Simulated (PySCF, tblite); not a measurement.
# CH₃S−: protonation, part 2 of 2

tblite 0.8.0 and PySCF 2.14.0. Atoms count from 0. The steps go on from the part before.

### 15 Protonation: CCSD(T)/ma-def2-TZVP

This step combines the energies above: geometries from PBE0-D3(BJ)/ma-def2-SVP, zero-point and thermal terms from PBE0-D3(BJ)/ma-def2-SVP.

Job settings and geometry (Å):

```
{"job": {"kind": "pa", "geom": {"xc": "PBE0", "basis": "ma-def2-SVP", "d3": "d3bj", "grid": 1}, "hess": 1, "level": {"xc": "CCSD(T)", "basis": "ma-def2-TZVP"}}, "charge": -1, "multiplicity": 1}
C     -0.110494    -0.006245    -0.009692
S      1.712120     0.103338     0.031410
H     -0.472466    -0.651423    -0.833640
H     -0.525671    -0.426250     0.926994
H     -0.586084     0.983772    -0.150661
```

Output (the driver's rows laid out field by field):

```text
protonation site by site, CCSD(T)/ma-def2-TZVP // PBE0-D3(BJ)/ma-def2-SVP

row 1
  formula                 CH4S
  charge                  0
  multiplicity            1
  smiles                  CS
  kept                    yes
  pieces                  1
  point_group             Cs
  atom                    1
  element                 S
  electronic              1520.12
  enthalpy                1498.23
  free_energy             1471.42
  share_gas               1.0
```

It took 23 s on 1 thread of Intel Xeon at 2.60GHz, shared host; peak memory 0.73 GiB.

Energy given off on adding a proton (kJ/mol, gas phase, 298 K for the thermal columns):

| site | product | electronic | enthalpy | free energy |
| --- | --- | --- | --- | --- |
| S1 | CS | 1520.1 | 1498.2 | 1471.4 |

### 16 Single point (CH₃S−): wavefunction

Geometry: PBE0-D3(BJ)/ma-def2-SVP.

Job settings and geometry (Å):

```
{"job": {"kind": "sp", "xc": "MP2", "basis": "ma-def2-TZVP", "grid": 2}, "charge": -1, "multiplicity": 1}
C     -0.110494    -0.006245    -0.009692
S      1.712120     0.103338     0.031410
H     -0.472466    -0.651423    -0.833640
H     -0.525671    -0.426250     0.926994
H     -0.586084     0.983772    -0.150661
```

With the program's defaults for keys left out, this is: wavefunction single point, frozen core, gas phase.

The program printed:

```text
final grid: 39072 points
cycle   1  E = -437.1028224754  dE = -1.117e-01  |g| = 3.965e-01  |ddm| = 1.412e+00
cycle   2  E = -437.1561136341  dE = -5.329e-02  |g| = 2.140e-01  |ddm| = 8.481e-01
cycle   3  E = -437.1674581404  dE = -1.134e-02  |g| = 3.168e-02  |ddm| = 2.250e-01
cycle   4  E = -437.1680436601  dE = -5.855e-04  |g| = 1.108e-02  |ddm| = 6.103e-02
cycle   5  E = -437.1681291009  dE = -8.544e-05  |g| = 4.174e-03  |ddm| = 2.520e-02
cycle   6  E = -437.1681406438  dE = -1.154e-05  |g| = 1.569e-03  |ddm| = 9.272e-03
cycle   7  E = -437.1681425937  dE = -1.950e-06  |g| = 2.853e-04  |ddm| = 5.070e-03
cycle   8  E = -437.1681426781  dE = -8.444e-08  |g| = 5.260e-05  |ddm| = 1.295e-03
cycle   9  E = -437.1681426809  dE = -2.720e-09  |g| = 1.384e-05  |ddm| = 1.576e-04
converged SCF energy = -437.1681426809
E(HF, exact integrals) = -437.1681708046
E(MP2) = -437.5254894189
```

It took 1.1 s on 1 thread of Intel Xeon at 2.60GHz, shared host.

### 17 Single point (CH4S): wavefunction

Geometry: PBE0-D3(BJ)/ma-def2-SVP.

Job settings and geometry (Å):

```
{"job": {"kind": "sp", "xc": "MP2", "basis": "ma-def2-TZVP", "grid": 2}, "charge": 0, "multiplicity": 1}
C      0.031136    -0.013450    -0.052135
S      1.768684    -0.314136    -0.474055
H     -0.563414    -0.613470    -0.754000
H     -0.201781    -0.342610     0.969547
H     -0.242058     1.042642    -0.180193
H      2.314602     0.484241     0.467548
```

Method: wavefunction single point, frozen core, gas phase.

The program printed:

```text
final grid: 44448 points
cycle   1  E = -437.7195341967  dE = -7.146e-03  |g| = 2.785e-01  |ddm| = 1.506e+00
cycle   2  E = -437.7457933104  dE = -2.626e-02  |g| = 1.245e-01  |ddm| = 2.977e-01
cycle   3  E = -437.7498742291  dE = -4.081e-03  |g| = 3.289e-02  |ddm| = 9.075e-02
cycle   4  E = -437.7504565917  dE = -5.824e-04  |g| = 8.194e-03  |ddm| = 4.281e-02
cycle   5  E = -437.7504976401  dE = -4.105e-05  |g| = 2.539e-03  |ddm| = 1.228e-02
cycle   6  E = -437.7505025690  dE = -4.929e-06  |g| = 7.188e-04  |ddm| = 4.754e-03
cycle   7  E = -437.7505029315  dE = -3.625e-07  |g| = 1.864e-04  |ddm| = 1.277e-03
cycle   8  E = -437.7505029570  dE = -2.550e-08  |g| = 4.312e-05  |ddm| = 3.654e-04
cycle   9  E = -437.7505029584  dE = -1.444e-09  |g| = 1.168e-05  |ddm| = 8.813e-05
converged SCF energy = -437.7505029584
E(HF, exact integrals) = -437.7505387395
E(MP2) = -438.1000123367
```

Run time: 1.4 s. Hardware: 1 thread of Intel Xeon at 2.60GHz, shared host.

### 18 Protonation: MP2/ma-def2-TZVP

This step combines the energies above: geometries from PBE0-D3(BJ)/ma-def2-SVP, zero-point and thermal terms from PBE0-D3(BJ)/ma-def2-SVP.

Job settings and geometry (Å):

```
{"job": {"kind": "pa", "geom": {"xc": "PBE0", "basis": "ma-def2-SVP", "d3": "d3bj", "grid": 1}, "hess": 1, "level": {"xc": "MP2", "basis": "ma-def2-TZVP"}}, "charge": -1, "multiplicity": 1}
C     -0.110494    -0.006245    -0.009692
S      1.712120     0.103338     0.031410
H     -0.472466    -0.651423    -0.833640
H     -0.525671    -0.426250     0.926994
H     -0.586084     0.983772    -0.150661
```

Output (the driver's rows laid out field by field):

```text
protonation site by site, MP2/ma-def2-TZVP // PBE0-D3(BJ)/ma-def2-SVP

row 1
  formula                 CH4S
  charge                  0
  multiplicity            1
  smiles                  CS
  kept                    yes
  pieces                  1
  point_group             Cs
  atom                    1
  element                 S
  electronic              1508.41
  enthalpy                1486.51
  free_energy             1459.71
  share_gas               1.0
```

Wall time 2.6 s (1 thread of Intel Xeon at 2.60GHz, shared host).

Energy given off on adding a proton (kJ/mol, gas phase, 298 K for the thermal columns):

| site | product | electronic | enthalpy | free energy |
| --- | --- | --- | --- | --- |
| S1 | CS | 1508.4 | 1486.5 | 1459.7 |

### 19 Single point (CH₃S−): HF/ma-def2-TZVP

Geometry: PBE0-D3(BJ)/ma-def2-SVP.

Job settings and geometry (Å):

```
{"job": {"kind": "sp", "xc": "HF", "basis": "ma-def2-TZVP", "grid": 2}, "charge": -1, "multiplicity": 1}
C     -0.110494    -0.006245    -0.009692
S      1.712120     0.103338     0.031410
H     -0.472466    -0.651423    -0.833640
H     -0.525671    -0.426250     0.926994
H     -0.586084     0.983772    -0.150661
```

The program printed:

```text
final grid: 39072 points
cycle   1  E = -437.1028224754  dE = -1.117e-01  |g| = 3.965e-01  |ddm| = 1.412e+00
cycle   2  E = -437.1561136341  dE = -5.329e-02  |g| = 2.140e-01  |ddm| = 8.481e-01
cycle   3  E = -437.1674581404  dE = -1.134e-02  |g| = 3.168e-02  |ddm| = 2.250e-01
cycle   4  E = -437.1680436601  dE = -5.855e-04  |g| = 1.108e-02  |ddm| = 6.103e-02
cycle   5  E = -437.1681291009  dE = -8.544e-05  |g| = 4.174e-03  |ddm| = 2.520e-02
cycle   6  E = -437.1681406438  dE = -1.154e-05  |g| = 1.569e-03  |ddm| = 9.272e-03
cycle   7  E = -437.1681425937  dE = -1.950e-06  |g| = 2.853e-04  |ddm| = 5.070e-03
cycle   8  E = -437.1681426781  dE = -8.444e-08  |g| = 5.260e-05  |ddm| = 1.295e-03
cycle   9  E = -437.1681426809  dE = -2.720e-09  |g| = 1.384e-05  |ddm| = 1.576e-04
converged SCF energy = -437.1681426809
```

Run time: 0.3 s. Hardware: 1 thread of Intel Xeon at 2.60GHz, shared host.

### 20 Single point (CH4S): HF/ma-def2-TZVP

Geometry: PBE0-D3(BJ)/ma-def2-SVP.

Job settings and geometry (Å):

```
{"job": {"kind": "sp", "xc": "HF", "basis": "ma-def2-TZVP", "grid": 2}, "charge": 0, "multiplicity": 1}
C      0.031136    -0.013450    -0.052135
S      1.768684    -0.314136    -0.474055
H     -0.563414    -0.613470    -0.754000
H     -0.201781    -0.342610     0.969547
H     -0.242058     1.042642    -0.180193
H      2.314602     0.484241     0.467548
```

The program printed:

```text
final grid: 44448 points
cycle   1  E = -437.7195341967  dE = -7.146e-03  |g| = 2.785e-01  |ddm| = 1.506e+00
cycle   2  E = -437.7457933104  dE = -2.626e-02  |g| = 1.245e-01  |ddm| = 2.977e-01
cycle   3  E = -437.7498742291  dE = -4.081e-03  |g| = 3.289e-02  |ddm| = 9.075e-02
cycle   4  E = -437.7504565917  dE = -5.824e-04  |g| = 8.194e-03  |ddm| = 4.281e-02
cycle   5  E = -437.7504976401  dE = -4.105e-05  |g| = 2.539e-03  |ddm| = 1.228e-02
cycle   6  E = -437.7505025690  dE = -4.929e-06  |g| = 7.188e-04  |ddm| = 4.754e-03
cycle   7  E = -437.7505029315  dE = -3.625e-07  |g| = 1.864e-04  |ddm| = 1.277e-03
cycle   8  E = -437.7505029570  dE = -2.550e-08  |g| = 4.312e-05  |ddm| = 3.654e-04
cycle   9  E = -437.7505029584  dE = -1.444e-09  |g| = 1.168e-05  |ddm| = 8.813e-05
converged SCF energy = -437.7505029584
```

Run time: 0.35 s. Hardware: 1 thread of Intel Xeon at 2.60GHz, shared host.

### 21 Protonation: HF/ma-def2-TZVP

This step combines the energies above: geometries from PBE0-D3(BJ)/ma-def2-SVP, zero-point and thermal terms from PBE0-D3(BJ)/ma-def2-SVP.

Job settings and geometry (Å):

```
{"job": {"kind": "pa", "geom": {"xc": "PBE0", "basis": "ma-def2-SVP", "d3": "d3bj", "grid": 1}, "hess": 1, "level": {"xc": "HF", "basis": "ma-def2-TZVP"}}, "charge": -1, "multiplicity": 1}
C     -0.110494    -0.006245    -0.009692
S      1.712120     0.103338     0.031410
H     -0.472466    -0.651423    -0.833640
H     -0.525671    -0.426250     0.926994
H     -0.586084     0.983772    -0.150661
```

Output (the driver's rows laid out field by field):

```text
protonation site by site, HF/ma-def2-TZVP // PBE0-D3(BJ)/ma-def2-SVP

row 1
  formula                 CH4S
  charge                  0
  multiplicity            1
  smiles                  CS
  kept                    yes
  pieces                  1
  point_group             Cs
  atom                    1
  element                 S
  electronic              1528.99
  enthalpy                1507.09
  free_energy             1480.28
  share_gas               1.0
```

Wall time 0.76 s (1 thread of Intel Xeon at 2.60GHz, shared host).

Energy given off on adding a proton (kJ/mol, gas phase, 298 K for the thermal columns):

| site | product | electronic | enthalpy | free energy |
| --- | --- | --- | --- | --- |
| S1 | CS | 1529.0 | 1507.1 | 1480.3 |

### 22 Summary of results

What follows sums up all 2 parts.

| quantity | value |
| --- | --- |
| strongest single infrared mode (GFN2-xTB) | 2859 cm⁻¹, 102 km/mol |
| zero-point energy (GFN2-xTB) | 22.2 kcal/mol |
| point group | C3v |
| rotational constants (main isotopes) | 159.03, 12.85, 12.85 GHz |
| proton affinity (−ΔH), S1 (PBE0-D3(BJ)/ma-def2-TZVP) | 1499.1 kJ/mol |
| proton affinity (−ΔH), S1 (CCSD(T)/ma-def2-TZVP) | 1498.2 kJ/mol |
| proton affinity (−ΔH), S1 (MP2/ma-def2-TZVP) | 1486.5 kJ/mol |
| proton affinity (−ΔH), S1 (HF/ma-def2-TZVP) | 1507.1 kJ/mol |

**Reading.** No mode is imaginary among the 9: a minimum at this level. Unscaled tight-binding wavenumbers are off by several per cent, some by more. Its intensities can rank the bands wrongly. Over 2 steps the energy fell by 0.022 eV; of the close pairs, C0–S1 changed most, 1.805 to 1.826 Å (PBE0/ma-def2-SVP). The proton affinity (−ΔH) at S1 is 1499.1 kJ/mol at PBE0-D3(BJ)/ma-def2-TZVP; zero-point and thermal terms move it by -21.9 kJ/mol from the electronic value.

The anion's highest level is positive in at least one run, so there the basis alone may hold the extra electron.
